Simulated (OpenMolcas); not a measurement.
# [NO2]− (nitrite), step by step

We compute a single-point energy (UHF/STO-3G), then a single-point energy (CASSCF(4,4)/STO-3G), then a single-point energy (CASPT2(4,4)/STO-3G), then the energy (SC-NEVPT2(4,4)/STO-3G), then a single-point energy (MRCI(4,4)/STO-3G) of [NO2]− (nitrite). 

The calculation is run with OpenMolcas 26.06.

6 further runs of the same task are left out: 6 that didn't finish.

### 1 Starting point

The species is [NO2]− (3 atoms), meant as a singlet with charge -1. As SMILES, `O=N[O-]`. The N2–O3 distance was set to 2.491 Å, away from the relaxed value. At this shape a bond of the SMILES string is far longer than usual.

Bond lengths: O1–N2 1.245 Å.

### 2 A single-point energy at UHF/STO-3G (run 1)

Contents of step1.input:

```
&GATEWAY
  BasLib
  $CurrDir
  Coord
  3
  angstrom
  O        1.297151       1.494495       0.879202
  N        1.300061       0.256445       0.743572
  O       -0.648590      -0.747260      -0.439610
  Basis
  STO-3G
  Group
  NoSym

&SEWARD

&SCF
  UHF
  Charge
  -1
  Scramble
  0.25
  PrOrbitals
  1 1
```

The basis set STO-3G is read from a file made from the Basis Set Exchange's data (not shown).

Started as:

```sh
export MOLCAS_MEM=1860
pymolcas step1.input > step1.log
```

The program printed (excerpt; [...] marks lines left out):

```text
--- Start Module: gateway ---
[...]
--- Stop Module: gateway /rc=_RC_ALL_IS_WELL_ ---
--- Start Module: seward ---
[...]
      Basis functions           15
--- Stop Module: seward /rc=_RC_ALL_IS_WELL_ ---
--- Start Module: scf ---
[...]
       Convergence after  54 Iterations
[...]
::    Total SCF energy                               -201.0739992121
[...]
      Total spin, S                                     0.9696762249
[...]
      Total electronic charge=   24.000000
      Total            charge=   -1.000000
[...]
      Dipole Moment (debye):
      Origin of the operator (angstrom)=    0.6214    0.3379    0.3793
                   X= -2.4986E+00               Y= -1.5401E+00               Z= -1.5446E+00           Total=  3.3167E+00
      Center of Charge (angstrom)
[...]
--- Stop Module: scf /rc=_RC_ALL_IS_WELL_ ---
[...]
```

It took 1.6 s on 1 thread of Intel Xeon 6975P-C (Granite Rapids), shared host; peak memory 0.37 GiB.

### 3 A single-point energy at CASSCF(4,4)/STO-3G (run 2)

Contents of step2.inp:

```
* NO2 CASSCF

&GATEWAY
 BasLib
 $CurrDir
 Coord
 3
 angstrom
 O        1.297151       1.494495       0.879202
 N        1.300061       0.256445       0.743572
 O       -0.648590      -0.747260      -0.439610
 Basis
 STO-3G
 Group
 NoSym

&SEWARD

&RASSCF
 FileOrb
 $CurrDir/step1.UnaOrb
 Spin
 1
 Nactel
 4 0 0
 Inactive
 10
 Ras2
 4
 OrbListing
 Nothing
 OrbAppear
 Compact
```

The basis set STO-3G is read from a file made from the Basis Set Exchange's data (not shown).

Started as:

```sh
export MOLCAS_MEM=1860
pymolcas step2.inp > step2.log
```

The program printed (excerpt; [...] marks lines left out):

```text
--- Start Module: gateway ---
[...]
--- Stop Module: gateway /rc=_RC_ALL_IS_WELL_ ---
--- Start Module: seward ---
[...]
      Basis functions           15
--- Stop Module: seward /rc=_RC_ALL_IS_WELL_ ---
--- Start Module: rasscf ---
[...]
      Number of active orbitals                  4
[...]
      Spin quantum number                      0.0
[...]
      Active orbitals                            4
[...]
      Number of CSFs                            20
[...]
      Number of root(s) required                 1
[...]
      Convergence after 14 iterations
[...]
      printout of CI-coefficients larger than  0.05 for root  1
      energy=    -201.147770
      conf/sym  1111     Coeff  Weight
             1  2200  -0.53334 0.28445
             6  2020   0.51198 0.26212
            10  udud   0.39853 0.15882
            14  0202   0.35466 0.12579
            15  uudd  -0.22368 0.05003
            20  0022  -0.34464 0.11878
      Natural orbitals and occupation numbers for root  1
      sym 1:   1.302009   1.029338   0.970662   0.697991
      ************************************************************************************************************************
      *                                                    Final results                                                     *
[...]
::    RASSCF root number  1 Total energy:   -201.14777036
[...]
      Total electronic charge=   24.000000
      Total            charge=   -1.000000
[...]
      Dipole Moment (debye):
      Origin of the operator (angstrom)=    0.6214    0.3379    0.3793
                   X= -2.7814E+00               Y= -1.8499E+00               Z= -1.7343E+00           Total=  3.7637E+00
      Center of Charge (angstrom)
[...]
--- Stop Module: rasscf /rc=_RC_ALL_IS_WELL_ ---
[...]
```

Run time: 1.1 s. Hardware: 1 thread of Intel Xeon 6975P-C (Granite Rapids), shared host; peak memory 0.37 GiB.

### 4 The energy at CASPT2(4,4)/STO-3G (run 3)

Contents of step3.input:

```
&gateway
 baslib = $CurrDir
 coord
 3
 angstrom
 O        1.297151       1.494495       0.879202
 N        1.300061       0.256445       0.743572
 O       -0.648590      -0.747260      -0.439610
 basis = STO-3G
 group = NoSym

&seward

&rasscf
 fileorb = $CurrDir/step2.RasOrb
 spin = 1
 nactel = 4 0 0
 inactive = 10
 ras2 = 4
 orblisting = Nothing
 orbappear = Compact

&caspt2
 imaginary = 0.1
 frozen = 3
```

The basis set STO-3G is read from a file made from the Basis Set Exchange's data (not shown).

Started as:

```sh
export MOLCAS_MEM=1860
pymolcas step3.input > step3.log
```

The program printed:

```text
--- Start Module: gateway ---

                                              &GATEWAY

                       available to each process: 1.9 GB of memory, 1 thread

 Basis Set     1 Label: O.STO-3G
 Basis set is read from library:.
 basistype.tbl is not found

 Basis Set     2 Label: N.STO-3G
 Basis set is read from library:.
 basistype.tbl is not found

 Basis Set     3 Label: O.STO-3G
 Basis set is read from library:.
 basistype.tbl is not found

++    Symmetry information:
      ---------------------

                    Character Table for C1

                             E
                    a        1  x, y, xy, Rz, z, xz, Ry, yz, Rx, I
--

++    Basis set information:
      ----------------------

      Basis set label: O.STO-3G.........

      Electronic valence basis set:
      ------------------
      Associated Effective Charge   8.000000 au
      Associated Actual Charge      8.000000 au
      Nuclear Model: Point charge

      Shell  nPrim  nBasis  Cartesian Spherical Contaminant
         s       6       2        X
         p       3       1        X

      Basis set label: N.STO-3G.........

      Electronic valence basis set:
      ------------------
      Associated Effective Charge   7.000000 au
      Associated Actual Charge      7.000000 au
      Nuclear Model: Point charge

      Shell  nPrim  nBasis  Cartesian Spherical Contaminant
         s       6       2        X
         p       3       1        X

      Basis set label: O.STO-3G.........

      Electronic valence basis set:
      ------------------
      Associated Effective Charge   8.000000 au
      Associated Actual Charge      8.000000 au
      Nuclear Model: Point charge

      Shell  nPrim  nBasis  Cartesian Spherical Contaminant
         s       6       2        X
         p       3       1        X
--

++    Molecular structure info:
      -------------------------

                    ************************************************
                    **** Cartesian Coordinates / bohr, angstrom ****
                    ************************************************

     Center  Label                x              y              z                     x              y              z
        1      O1               2.451260       2.824186       1.661451              1.297151       1.494495       0.879202
        2      N2               2.456759       0.484611       1.405147              1.300061       0.256445       0.743572
        3      O3              -1.225657      -1.412117      -0.830743             -0.648590      -0.747260      -0.439610

                    ***************************************
                    *    InterNuclear Distances / bohr    *
                    ***************************************

               1 O1            2 N2            3 O3
    1 O1       0.000000
    2 N2       2.353579        0.000000
    3 O3       6.138161        4.707119        0.000000

                    *******************************************
                    *    InterNuclear Distances / angstrom    *
                    *******************************************

               1 O1            2 N2            3 O3
    1 O1       0.000000
    2 N2       1.245460        0.000000
    3 O3       3.248175        2.490900        0.000000
--

            Nuclear Potential Energy             46.11699775 au

--- Stop Module: gateway /rc=_RC_ALL_IS_WELL_ ---

--- Start Module: seward ---

                                              &SEWARD

                       available to each process: 1.9 GB of memory, 1 thread

               SEWARD will generate:
                  Multipole Moment integrals up to order  2
                  Kinetic Energy integrals
                  Nuclear Attraction integrals (point charge)
                  One-Electron Hamiltonian integrals
                  Velocity integrals
                  Orbital angular momentum around (  1.1742   0.6386   0.7167 )
                  Velocity quadrupole around (  1.1742   0.6386   0.7167 )
                  Two-Electron Repulsion integrals

                   Integrals are discarded if absolute value <: 1.00E-14
                   Integral cutoff threshold is set to       <: 1.00E-16

            Nuclear Potential Energy             46.11699775 au

      Basis set specifications :
      Symmetry species         a
      Basis functions           15

--- Stop Module: seward /rc=_RC_ALL_IS_WELL_ ---

--- Start Module: rasscf ---

                                              &RASSCF

                       available to each process: 1.9 GB of memory, 1 thread

      Header of the ONEINT file:
      --------------------------

      OrdInt status: non-squared

      Cartesian coordinates in angstrom:
      -----------------------------------------------------
      No.  Label        X            Y            Z
      -----------------------------------------------------
       1   O1         1.29715100   1.49449500   0.87920200
       2   N2         1.30006100   0.25644500   0.74357200
       3   O3        -0.64859000  -0.74726000  -0.43961000
      -----------------------------------------------------
      Nuclear repulsion energy =   46.11699775

++    Wave function specifications:
      -----------------------------

      Number of closed shell electrons          20
      Number of electrons in active shells       4
      Max number of holes in RAS1 space          0
      Max nr of electrons in RAS3 space          0
      Number of inactive orbitals               10
      Number of active orbitals                  4
      Number of secondary orbitals               1
      Spin quantum number                      0.0
      State symmetry                             1
--

++    Orbital specifications:
      -----------------------

      Symmetry species                           1
                                                 a
      Frozen orbitals                            0
      Inactive orbitals                         10
      Active orbitals                            4
      RAS1 orbitals                              0
      RAS2 orbitals                              4
      RAS3 orbitals                              0
      Secondary orbitals                         1
      Deleted orbitals                           0
      Number of basis functions                 15
--

++    CI expansion specifications:
      ----------------------------

      Number of CSFs                            20
      Number of spin combinations               21
      Number of determinants                    36
      Number of root(s) required                 1
      Root chosen for geometry opt.              1
      CI root used                               1

      highest root included in the CI            1
      max. size of the explicit Hamiltonian     20
--

++    Optimization specifications:
      ----------------------------

      RASSCF algorithm: Conventional
      Maximum number of macro iterations       200
      Maximum number of SX iterations          100
      Threshold for RASSCF energy            1.000E-08
      Threshold for max MO rotation          1.000E-01
      Threshold for max BLB element          1.000E-04
      Level shift parameter                  5.000E-01
      Make Quasi-Newton update
--

      The MO-coefficients are taken from the file:
      step2.RasOrb
      Title: RASSCF average (pseudo-natural) orbitals

      Total molecular charge   -1.00

      ************************************************************************************************************************
      *                                            Wave function control section                                             *
      ************************************************************************************************************************

                                         RASSCF iterations: Energy and convergence statistics
                                         ----------------------------------------------------

          iter iter root      energy       change     param      element    value   shift minimum  type update hh:mm:ss
 Nr of preliminary CI iterations:   1
        1   1    5    1  -201.14777036    0.00E+00   4.00E-05    4  14 1 -4.70E-05   0.18   0.00    SX    NO    0:00:00
        2   1    5    1  -201.14777037   -9.15E-09  -3.51E-05    4  14 1 -1.96E-05   0.18   0.00    SX    NO    0:00:00
        3   1    5    1  -201.14777038   -4.71E-09  -3.54E-05    7  13 1  1.80E-05   0.18   0.00    SX    NO    0:00:00
        4   1    5    1  -201.14777038   -3.71E-09  -3.51E-05    7  13 1  1.78E-05   0.18   0.00    SX    NO    0:00:00
      Convergence after  4 iterations
        5   1    5    1  -201.14777039   -3.42E-09  -3.51E-05    7  13 1  1.79E-05   0.18   0.00    SX    NO    0:00:00

      ************************************************************************************************************************
                                                      Wave function printout:
                       occupation of active orbitals, and spin coupling of open shells (u,d: Spin up or down)
      ************************************************************************************************************************

      Note: transformation to natural orbitals
      has been made, which may change the order of the CSFs.

      printout of CI-coefficients larger than  0.05 for root  1
      energy=    -201.147770
      conf/sym  1111     Coeff  Weight
             1  2200  -0.53334 0.28445
             6  2020   0.51197 0.26212
            10  udud   0.39853 0.15883
            14  0202   0.35467 0.12579
            15  uudd  -0.22368 0.05003
            20  0022  -0.34464 0.11878

      Natural orbitals and occupation numbers for root  1
      sym 1:   1.302003   1.029348   0.970652   0.697997

      ************************************************************************************************************************
      *                                                    Final results                                                     *
      ************************************************************************************************************************

++    Final optimization conditions:
      ------------------------------

      Average CI energy                            -201.14777039
      RASSCF energy for state  1                   -201.14777039
      Super-CI energy                                -0.00000000
      RASSCF energy change                           -0.00000000
      Max change in MO coefficients               5.194E-05
      Max non-diagonal density matrix element    -3.508E-05
      Maximum BLB matrix element                  1.793E-05
      (orbital pair   7,  13 in symmetry   1)
      Norm of electronic gradient            3.059E-05
--

      Final state energy(ies):
      ------------------------

::    RASSCF root number  1 Total energy:   -201.14777039
      Von Neumann Entropy (Root   1) =  1.93255

      Mulliken population analysis for root number:  1
      -----------------------------------------------

++    Molecular charges:
      ------------------

      Mulliken charges per centre
      ---------------------------

                O1      N2      O3
      Total    8.4953  7.4623  8.0424

      N-E     -0.4953 -0.4623 -0.0424

      Total electronic charge=   24.000000

      Total            charge=   -1.000000
--

      Expectation values of various properties for root number:  1
      -----------------------------------------------------------

++    Molecular properties:
      ---------------------

      Charge (e):
                      =   -1.0000
      Dipole Moment (debye):
      Origin of the operator (angstrom)=    0.6214    0.3379    0.3793
                   X= -2.7815E+00               Y= -1.8499E+00               Z= -1.7344E+00           Total=  3.7639E+00
      Center of Charge (angstrom)
                     X=    1.20045530               Y=    0.72308749               Z=    0.74035496
      Quadrupole Moment (debye*angstrom):
      Origin of the operator (angstrom)=    0.6214    0.3379    0.3793
                  XX= -1.6271E+01              XY= -1.9734E+00              XZ= -1.5595E+00              YY= -1.8695E+01
                  YZ= -1.2378E+00              ZZ= -1.5179E+01
      In traceless form (debye*angstrom)
                  XX=  6.6578E-01              XY= -2.9600E+00              XZ= -2.3392E+00              YY= -2.9696E+00
                  YZ= -1.8568E+00              ZZ=  2.3038E+00
--

      Average orbitals are written to the RASORB file
      Natural orbitals for root   1 are written to the RASORB.1 file
      Spin density orbitals for root   1 are written to the SPDORB.1 file

--- Stop Module: rasscf /rc=_RC_ALL_IS_WELL_ ---

--- Start Module: caspt2 ---

                                              &CASPT2

                       available to each process: 1.9 GB of memory, 1 thread

 ###############################################################################
 ###    WARNING: User changed nr of frozen orbitals.                         ###
 ###############################################################################

++    Wave function specifications:
      -----------------------------

      Number of closed shell electrons          14
      Number of electrons in active shells       4
      Max number of holes in RAS1 space          0
      Max number of electrons in RAS3 space      0
      Number of inactive orbitals                7
      Number of active orbitals                  4
      Number of secondary orbitals               1
      Spin quantum number                      0.0
      State symmetry                             1
      Number of CSFs                            20
      Number of CASSCF root(s) available         1
      CASPT2 state passed to geometry opt.       1
      A file JOBMIX will be created
      This is a CASSCF or RASSCF reference function
--

++    Orbital specifications:
      -----------------------

      Symmetry species                           1
                                                 a
      Frozen orbitals                            3
      Inactive orbitals                          7
      Active orbitals                            4
      Secondary orbitals                         1
      Deleted orbitals                           0
      Number of basis functions                 15
--

++    CASPT2 specifications:
      ----------------------

      Type of calculation                        SS-CASPT2
      Fock operator                              state-specific
      IPEA shift                                 0.25
      Real shift                                 0.00
      Imaginary shift                            0.10
      The input orbitals will be transformed to quasi-canonical
--

--------------------------------------------------------------------------------
 Estimated memory requirements:
  POLY3 :                   250840
  RHS:                      253264
  SIGMA :                   251792
  PRPCTL:                        0
 Available workspace:    232490254

++ CASPT2 computation for group   1

********************************************************************************
 Multi-State initialization phase begins for group   1
--------------------------------------------------------------------------------
********************************************************************************
 Compute H0 matrices for state    1
--------------------------------------------------------------------------------
--------------------------------------------------------------------------------
 H0 matrices have been computed.

********************************************************************************
  CASPT2 EQUATION SOLUTION
--------------------------------------------------------------------------------
 Invalid disk address                    -8
 I/O error in DaFile_checkarg
 Unit =                    45

--- Stop Module: caspt2 /rc=-6 ---

.########################.
.# Non-zero return code #.
.########################.

    Timing: Wall=0.91 User=0.64 System=0.26
```

Run time: 1.1 s. Hardware: 1 thread of Intel Xeon 6975P-C (Granite Rapids), shared host; peak memory 0.37 GiB.

The run ended with an error.

[end of part 1 of 2]
